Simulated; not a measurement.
Born–Oppenheimer molecular dynamics of C2H4 + F (7 atoms, charge -1, multiplicity 1). It starts from a relaxed structure.

Level of theory: RKS CAM-B3LYP-D4/def2-SVP.

```json
{
 "ensemble": "NVE (velocity Verlet)",
 "time step": "0.5 fs",
 "steps asked": "150",
 "starting velocities drawn for": "1000 K",
 "masses": "H 2.014 u",
 "seed": "994068"
}
```

Frames 5 fs apart, positions in Å, forces in eV/Å.

Velocities at 15 fs (Å/ps):

```
F -2.75 -0.05 -10.77
C -6.42 -5.91 7.53
C 1.79 3.53 6.64
H 3.23 -22.87 0.11
H 9.40 12.01 13.41
H 13.08 11.64 2.28
H 27.81 13.92 1.25
```

```xyz
7
Properties=species:S:1:pos:R:3:forces:R:3 time_fs=15 energy_less_start_eV=0.173 T=733
F -0.088 0.745 -2.644 -0.07 -0.03 0.47
C 0.415 -0.144 1.067 -0.06 0.51 0.77
C -0.330 -0.117 -0.023 -0.22 0.40 -1.33
H 0.099 -0.688 1.952 0.07 -0.54 0.38
H 1.264 0.528 1.242 0.13 -0.03 -0.26
H -0.171 0.481 -0.996 0.23 -0.18 -0.23
H -1.209 -0.771 -0.097 -0.10 -0.14 0.22
7
Properties=species:S:1:pos:R:3:forces:R:3 time_fs=20 energy_less_start_eV=0.247 T=618
F -0.103 0.744 -2.694 0.00 -0.04 0.64
C 0.391 -0.163 1.115 1.16 1.13 0.92
C -0.314 -0.087 -0.005 1.04 1.00 -1.05
H 0.121 -0.825 1.967 0.19 0.22 -0.33
H 1.276 0.549 1.291 -1.01 -1.06 -0.15
H -0.100 0.520 -0.985 -0.15 -0.37 0.18
H -1.136 -0.753 -0.089 -1.22 -0.88 -0.21
7
Properties=species:S:1:pos:R:3:forces:R:3 time_fs=25 energy_less_start_eV=0.372 T=426
F -0.117 0.743 -2.736 0.06 -0.06 0.68
C 0.383 -0.164 1.176 -1.66 -0.74 -1.53
C -0.283 -0.046 -0.004 -0.85 -2.12 1.16
H 0.162 -0.939 1.951 -0.02 0.64 -0.43
H 1.206 0.478 1.329 1.43 0.84 0.56
H -0.043 0.523 -0.962 -0.21 0.16 -0.27
H -1.165 -0.804 -0.101 1.26 1.28 -0.17
7
Properties=species:S:1:pos:R:3:forces:R:3 time_fs=30 energy_less_start_eV=0.343 T=470
F -0.130 0.742 -2.770 0.07 -0.08 0.74
C 0.354 -0.170 1.211 0.86 1.06 -1.73
C -0.264 -0.038 0.014 0.51 -0.42 0.47
H 0.196 -0.994 1.896 -0.50 -0.16 0.46
H 1.247 0.461 1.420 -0.36 -0.28 0.10
H -0.011 0.537 -0.958 -0.26 0.06 0.24
H -1.087 -0.740 -0.134 -0.32 -0.18 -0.29
7
Properties=species:S:1:pos:R:3:forces:R:3 time_fs=35 energy_less_start_eV=0.438 T=323
F -0.143 0.739 -2.795 0.04 -0.08 0.77
C 0.339 -0.163 1.217 2.23 -0.09 1.15
C -0.237 -0.038 0.039 0.20 0.88 -1.79
H 0.178 -1.046 1.876 -0.43 0.59 -0.05
H 1.266 0.430 1.524 -1.13 -0.47 -0.42
H -0.007 0.560 -0.930 -0.05 0.04 0.47
H -1.044 -0.696 -0.203 -0.86 -0.87 -0.14
7
Properties=species:S:1:pos:R:3:forces:R:3 time_fs=40 energy_less_start_eV=0.484 T=253
F -0.155 0.735 -2.810 0.02 -0.06 0.68
C 0.358 -0.159 1.236 -1.28 -1.85 -0.71
C -0.207 -0.026 0.035 -1.54 -1.20 -0.62
H 0.108 -1.040 1.859 -0.25 0.41 0.06
H 1.191 0.366 1.594 1.44 1.30 0.39
H -0.008 0.595 -0.859 0.32 0.58 -0.49
H -1.073 -0.730 -0.278 1.30 0.83 0.69
7
Properties=species:S:1:pos:R:3:forces:R:3 time_fs=45 energy_less_start_eV=0.408 T=369
F -0.167 0.731 -2.816 0.03 -0.01 0.69
C 0.364 -0.182 1.245 -0.01 0.59 -1.40
C -0.201 -0.031 0.018 1.33 0.99 0.87
H 0.007 -0.997 1.856 -0.12 -0.44 0.61
H 1.216 0.409 1.683 -0.77 -0.29 -0.63
H 0.023 0.681 -0.829 0.07 -0.29 -0.05
H -0.990 -0.697 -0.287 -0.53 -0.55 -0.08
7
Properties=species:S:1:pos:R:3:forces:R:3 time_fs=50 energy_less_start_eV=0.438 T=323
F -0.178 0.726 -2.813 0.05 0.03 0.69
C 0.365 -0.200 1.230 -0.21 0.18 0.69
C -0.174 -0.020 0.014 0.85 0.92 -0.11
H -0.098 -0.980 1.905 0.70 0.53 -0.46
H 1.181 0.437 1.710 -0.96 -0.68 -0.76
H 0.064 0.737 -0.809 -0.09 -0.84 0.14
H -0.949 -0.712 -0.300 -0.34 -0.14 -0.19
7
Properties=species:S:1:pos:R:3:forces:R:3 time_fs=55 energy_less_start_eV=0.505 T=220
F -0.189 0.722 -2.801 0.07 0.02 0.65
C 0.358 -0.216 1.223 -1.61 -0.46 -0.16
C -0.133 0.005 0.010 -1.60 -1.98 -0.47
H -0.132 -0.920 1.914 0.29 -0.24 -0.20
H 1.066 0.412 1.668 1.56 1.17 0.78
H 0.100 0.712 -0.788 0.31 0.27 -0.83
H -0.942 -0.739 -0.331 0.98 1.21 0.24
7
Properties=species:S:1:pos:R:3:forces:R:3 time_fs=60 energy_less_start_eV=0.454 T=299
F -0.199 0.718 -2.782 0.10 0.01 0.66
C 0.331 -0.231 1.217 1.19 2.33 0.55
C -0.115 0.001 -0.004 0.65 0.48 -0.69
H -0.138 -0.893 1.909 -0.37 -1.03 0.53
H 1.074 0.472 1.680 -0.26 -0.64 -0.25
H 0.165 0.698 -0.842 0.05 -0.21 -0.01
H -0.859 -0.659 -0.350 -1.38 -0.94 -0.79
7
Properties=species:S:1:pos:R:3:forces:R:3 time_fs=65 energy_less_start_eV=0.359 T=444
F -0.207 0.715 -2.754 0.16 0.00 0.65
C 0.318 -0.210 1.222 -0.04 0.58 0.87
C -0.091 -0.002 -0.032 -0.22 -0.39 -0.84
H -0.166 -0.956 1.937 0.59 0.77 -0.91
H 1.076 0.482 1.678 -0.36 -0.71 -0.20
H 0.236 0.666 -0.906 -0.22 -0.33 0.36
H -0.889 -0.647 -0.439 0.10 0.09 0.05
7
Properties=species:S:1:pos:R:3:forces:R:3 time_fs=70 energy_less_start_eV=0.383 T=409
F -0.214 0.711 -2.717 0.17 -0.03 0.51
C 0.303 -0.177 1.236 -1.48 -0.50 -2.61
C -0.070 -0.012 -0.072 -0.94 -1.45 0.93
H -0.141 -0.953 1.882 -0.05 0.26 -0.09
H 1.059 0.429 1.665 1.11 0.72 0.61
H 0.287 0.603 -0.936 -0.02 0.31 -0.14
H -0.922 -0.640 -0.527 1.21 0.70 0.79
```

Of the whole run (75 fs, mean temperature of the second half 344 K): The conserved energy stayed within 0.21 meV per atom of its start (net change 0.13 meV per atom), so the integration is sound. A run of 0.075 ps of so small a system gives no equilibrium averages. Limits of this set-up: an anion without diffuse functions.

Time of the run: 2.9 min on 1 thread of Arm Neoverse V1, on a shared host, peak memory 0.1 GiB.
